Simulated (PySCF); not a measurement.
Bonding in 2-chlorobutane

Species: 2-chlorobutane, C4H9Cl.
Atom-mapped SMILES: `[CH3:1][CH2:2][C@H:3]([CH3:4])[Cl:5]` (hydrogens: H6, H7, H8 on C1; H9, H10 on C2; H11 on C3; H12, H13, H14 on C4)

Structure used (GFN2-xTB), in Å, numbered top down from 1:
```xyz
14
C4H9Cl angstrom
C      1.878   -0.189    0.465
C      0.578   -0.438   -0.290
C     -0.586    0.380    0.254
C     -1.903    0.051   -0.428
Cl    -0.246    2.129    0.014
H      2.678   -0.796    0.048
H      1.765   -0.444    1.517
H      2.166    0.857    0.394
H      0.309   -1.495   -0.212
H      0.715   -0.203   -1.347
H     -0.670    0.248    1.336
H     -2.157   -0.993   -0.252
H     -1.825    0.216   -1.500
H     -2.703    0.675   -0.038
```

Bond orders from the PBE0/pcSseg-1 density (PySCF). Isolated species at its GFN2-xTB geometry (one conformer only).

Q: Where do the orders between heavy atoms depart from those drawn in the SMILES?

A: The largest departure is 0.062, at C1–C2 (drawn single, 1.062).

Q: Give the Mayer order of every bond, beside its length.

A: 
```csv
bond,drawn as,length (Å),Mayer order
C1–C2,single,1.524,1.062
C2–C3,single,1.524,0.981
C3–C4,single,1.519,1.022
C3–Cl5,single,1.798,0.983
C1–H6,single,1.087,0.967
C1–H7,single,1.088,0.966
C1–H8,single,1.087,0.959
C2–H9,single,1.093,0.941
C2–H10,single,1.092,0.944
C3–H11,single,1.093,0.929
C4–H12,single,1.088,0.954
C4–H13,single,1.088,0.961
C4–H14,single,1.087,0.961
```

By pair of heavy elements: C–C: lowest C2–C3 (0.981, 1.524 Å), highest C1–C2 (1.062, 1.524 Å); in 1 of the 3 pairs the longer bond (by over 0.003 Å) has the higher order (by 0.02 or more).

Q: Sum the orders of all bonds at each heavy atom with more than one neighbour and set the sums beside the valence in the SMILES.

A: C1 3.954 (drawn 4), C2 3.928 (drawn 4), C3 3.915 (drawn 4), C4 3.898 (drawn 4). Orders between atoms that aren't bonded are not in these sums.

For a closed shell the Mayer order of atoms A and B is Σ (PS)μν (PS)νμ over the basis functions μ on A and ν on B, with P the density and S the overlap matrix.

The run behind these numbers computed NMR shieldings as well. Hardware: one thread of an x86-64 server, on a shared host. Cost: 9.9 s wall.
